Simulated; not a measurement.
Breaking the O1–H2 bond and 1 like it together in H2O (SMILES O) (multiplicity 1 held, fragments rigid). Energies count from the point at 0.963 Å.
Geometry at that point (charge 0, multiplicity 1):
```xyz
3

O     -0.0006     0.1169     0.0000
H     -0.7628    -0.4711     0.0000
H      0.7672    -0.4639     0.0000
```

Restricted levels (R-, RO-) in cc, def2 and unpolarised 6-31G sets keep to the state of the molecule at rest. U- levels take the lowest unrestricted solution at each point, which mixes spins at long bonds. Full CI gives the lowest state of the spin. Levels need not reach the same state.

Frozen-core correlation.

Run with an electronic-structure code. Values without a source in brackets are computed.

Energies in kcal/mol.

| R (Å) | U-HF/6-31G | R-MP2/6-31G | U-MP2/6-31G | U-SCS-MP2/6-31G | U-CCSD/6-31G | FCI/6-31G |
|---|---|---|---|---|---|---|
| 0.770 | 68.7 | 79.8 | 79.8 | 79.7 | 79.9 | 80.3 |
| 0.866 | 12.0 | 17.5 | 17.5 | 17.5 | 17.6 | 17.8 |
| 0.963 | 0.0 | 0.0 | 0.0 | 0.0 | 0.0 | 0.0 |
| 1.059 | 11.1 | 5.6 | 5.6 | 5.5 | 5.3 | 5.0 |
| 1.155 | 33.7 | 22.4 | 22.4 | 22.2 | 21.6 | 20.8 |
| 1.300 | 76.0 | 55.5 | 56.4 | 55.9 | 53.3 | 51.7 |
| 1.444 | 105.3 | 89.6 | 120.9 | 122.2 | 86.1 | 82.5 |
| 1.685 | 122.7 | 139.3 | 160.2 | 161.9 | 131.6 | 124.6 |
| 1.925 | 127.6 | 176.3 | 172.4 | 173.9 | 159.3 | 152.2 |
| 2.214 | 129.3 | 201.9 | 177.0 | 178.3 | 173.0 | 169.0 |
| 2.599 | 129.8 | 206.9 | 178.6 | 179.9 | 177.4 | 176.5 |
| 3.081 | 130.0 | 173.0 | 179.1 | 180.3 | 178.2 | 178.6 |

Doubts at one or more of the structures used: a spin-contaminated determinant (U-HF/6-31G, U-MP2/6-31G, U-SCS-MP2/6-31G, U-CCSD/6-31G); a restricted determinant that unrestricted orbitals would lower (R-MP2/6-31G); T1 above 0.05 (U-CCSD/6-31G); the program's own flag: large difference (U-CCSD/6-31G).
